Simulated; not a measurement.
Input file:

```yaml
crystal:
  periodic: [false, false, false]
  atoms:
    - {symbol: B, position_ang: [0.000000, 0.000000, 0.000000]}
    - {symbol: H, position_ang: [0.000000, 0.000000, 1.194000]}
basis:
  gaussian: {orbitals: "6-31++G**"}
total_charge: 1
correlation: {active_space: {window: {electrons: 3, orbitals: 3}}}
accuracy: high
scf: {lower_state_search: full}
magnetization: {spin_polarized: true, initial_magnetization: 1}
```

```sh
$ dft run in.yaml --threads 1 --pin off --events-out ev --progress --plain --max-ram 2393MiB
```

(1) What does the program do with this input?

## Answers

(1) Refused. The input was made wrong on purpose (active space on unrestricted orbitals), so the run isn't a sound calculation of what was asked.
```
Error: invalid value for `correlation.active_space`: it starts from restricted Hartree–Fock orbitals; set hamiltonian.xc: hf without magnetization.spin_polarized
```

Run time: the calculation behind this (2 atoms in its input) lasted 0.03 s of wall time on one thread of Intel Xeon Platinum 8259CL. The host was shared, so the time is rough. The program was a development build.
